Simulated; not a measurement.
Molecule: SiH4, net charge 0, triplet state. 
Coordinates optimised at B3LYP-D3(BJ)/def2-TZVP:
```
Si
H 1 1.5497
H 1 1.5497 2 85.01
H 1 1.5497 2 85.01 3 -147.14
H 1 1.5497 2 145.69 3 -73.57
```
Charge 0, spin multiplicity 3.

Basis-set convergence of Hartree-Fock and MP2 correlation energies (hartree) with the program. Conventions: valence correlation only, UHF/UKS for unpaired electrons, spin-orbit terms neglected. No relativistic terms.

```json
[
 {"basis": "def2-SVPD", "functions": "56", "E(HF)": "-290.98433", "E(corr, MP2)": "-0.11795"},
 {"basis": "def2-TZVPPD", "functions": "116", "E(HF)": "-291.08658", "E(corr, MP2)": "-0.13977"},
 {"basis": "def2-QZVPPD", "functions": "208", "E(HF)": "[?]", "E(corr, MP2)": "[?]"}
]
```

Task: Some entries are withheld; supply them.

Result: 
- def2-QZVPPD, E(HF): -291.09574
- def2-QZVPPD, E(corr, MP2): -0.14848
